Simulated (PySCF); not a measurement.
C₅H₄S.
Atom-mapped SMILES: `[CH:1]#[C:2]/[CH:3]=[CH:4]/[CH:5]=[S:6]` (hydrogens: H7 on C1; H8 on C3; H9 on C4; H10 on C5)

The same species was optimised twice, with GFN2-xTB and with PBE0-D3(BJ)/def2-SVP (PySCF), and the same property calculations (PySCF, gas phase) were run on both structures.

```
     coordinate  GFN2-xTB  PBE0-D3(BJ)/def2-SVP  change
      C4–C5 (Å)     1.417                 1.440  +0.023
      C2–C3 (Å)     1.398                 1.413  +0.015
      C1≡C2 (Å)     1.204                 1.215  +0.011
      C5=S6 (Å)     1.634                 1.628  -0.006
      C3=C4 (Å)     1.352                 1.357  +0.005
   C4–C5–S6 (°)     123.5                 124.9    +1.4
   C2–C3–C4 (°)     123.3                 124.3    +1.0
   C3–C4–C5 (°)     122.6                 121.7    -0.9
   C1–C2–C3 (°)     179.6                 179.0    -0.6
C3–C4–C5–S6 (°)       180                   180       0
```

Rotational constants: A = 23495, B = 1001, C = 959.8 MHz (GFN2-xTB) against A = 25230, B = 974.8, C = 938.5 MHz (PBE0-D3(BJ)/def2-SVP). Point groups within 0.08 Å: Cs and Cs.

On the GFN2-xTB structure: HOMO (eV) -6.59 [PBE0/pcSseg-1]; LUMO (eV) -3.20 [PBE0/pcSseg-1]; dipole (D) 3.17 [PBE0/pcSseg-1]; GIAO shielding of C1 (ppm) 73.0 [PBE0/pcSseg-1]; GIAO shielding of C2 (ppm) 99.5 [PBE0/pcSseg-1]; GIAO shielding of C3 (ppm) 50.8 [PBE0/pcSseg-1]; GIAO shielding of C4 (ppm) 28.8 [PBE0/pcSseg-1]; GIAO shielding of C5 (ppm) -63.4 [PBE0/pcSseg-1]; GIAO shielding of S6 (ppm) -817.9 [PBE0/pcSseg-1].

Question: What do these properties become on the PBE0-D3(BJ)/def2-SVP structure?

Answer: 
| property | level | on GFN2-xTB | on PBE0-D3(BJ)/def2-SVP | change |
| --- | --- | --- | --- | --- |
| HOMO (eV) | PBE0/pcSseg-1 | -6.59 | -6.62 | -0.03 |
| LUMO (eV) | PBE0/pcSseg-1 | -3.20 | -3.17 | +0.03 |
| dipole (D) | PBE0/pcSseg-1 | 3.17 | 3.13 | -0.04 |
| energy, GFN2-xTB geometry as zero (kcal/mol) | PBE0/pcSseg-1 | 0.0 | -0.4 | -0.4 |
| GIAO shielding of C1 (ppm) | PBE0/pcSseg-1 | 73.0 | 71.3 | -1.7 |
| GIAO shielding of C2 (ppm) | PBE0/pcSseg-1 | 99.5 | 99.7 | +0.2 |
| GIAO shielding of C3 (ppm) | PBE0/pcSseg-1 | 50.8 | 46.3 | -4.5 |
| GIAO shielding of C4 (ppm) | PBE0/pcSseg-1 | 28.8 | 26.4 | -2.4 |
| GIAO shielding of C5 (ppm) | PBE0/pcSseg-1 | -63.4 | -62.6 | +0.8 |
| GIAO shielding of S6 (ppm) | PBE0/pcSseg-1 | -817.9 | -767.6 | +50.3 |

The heavy atoms differ by 0.040 Å rms after alignment. Among bonds between heavy atoms C4–C5 changes most (+0.023 Å). Changes are differences of the printed values. Neither structure is proved a minimum here.

Shape of the structure used: `[CH:1]#[C:2]/[CH:3]=[CH:4]/[CH:5]=[S:6]`: C3–C4–C5–S6 180°.

Wall-clock times with 10 atoms in the input: PBE0/pcSseg-1 NMR shielding (2 runs), 13 to 23 s each; PBE0-D3(BJ)/def2-SVP geometry optimisation, 24 s. They ran on one thread (processor not recorded). This isn't a like-for-like benchmark.
